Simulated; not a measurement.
Ligand exchange: SiH2(CH3)2 + C3H7Cl → SiH2(CH3)Cl + C4H10

Species: SiH2(CH3)2 (dimethylsilane), singlet; C3H7Cl (1-chloropropane) `CCCCl`, singlet; SiH2(CH3)Cl ((chlorosilyl)methane), singlet; C4H10 (butane) `CCCC`, singlet. The partners trade CH3 for Cl: Si–CH3 and C–Cl bonds give way to Si–Cl and C–CH3.

Shapes, held fixed at every level: PBE0-D4/def2-TZVP. Flexible molecules stand in one conformer, not always the lowest. Programs: an electronic-structure code. The zero-point and thermal change to 298 K, harmonic and unscaled (PBE0-D4/def2-TZVP), is +4.5 kJ/mol.

```
                level                    kind  ΔH(298 K) (kJ/mol)  less CCSD(T)/CBS estimate core time (sum over the molecules)
          HF/def2-SVP            Hartree–Fock              -125.6                      -14.1                                  –
     SPW92/def2-TZVPP                     LDA              -104.1                       +7.4                               12 s
  BHLYP-D4/def2-TZVPP           global hybrid              -114.2                       -2.7                               22 s
r2SCAN0-D4/def2-TZVPP           global hybrid              -112.8                       -1.3                               34 s
   wB97M-V/def2-TZVPP  range-separated hybrid              -110.0                       +1.5                               79 s
         MP2/def2-SVP     perturbation theory              -119.8                       -8.3                                  –
 CCSD(T)/CBS estimate   coupled cluster or CI              -111.5                        0.0                            7.6 min
```

The highest level, CCSD(T)/CBS estimate, gives ΔH(298 K) = -111.5 kJ/mol; the levels span -125.6 to -104.1. The column of differences is taken from that level and isn't an error. No measured value is set beside it here. The CBS estimate extrapolates MP2 from def2-TZVPP and def2-QZVPP and adds CCSD(T) − MP2 in the triple-zeta set, cores frozen. Core time is wall time times threads, on shared x86 and Arm servers, and rough.

Cost: 24 of the runs behind this (inputs of 8 to 14 atoms) took 1.2 s to 3.3 min of wall time each (median 4.9 s), on 2 threads of Arm Neoverse V1 (where recorded). Among them: BHLYP-D4/def2-TZVPP single point (4 runs), 2.3 to 4.1 s each; CCSD(T)/def2-SVP single point (4 runs), 1.2 to 5.5 s each; r2SCAN0-D4/def2-TZVPP single point (4 runs), 3.4 to 7 s each; wB97M-V/def2-TZVPP single point (4 runs), 8.5 to 17 s each; PBE0-D4/def2-TZVP vibrational analysis (4 runs), 74 s to 3.3 min each. Each time covers all that its run computed. Some hosts were shared with other jobs. The program was a development build.
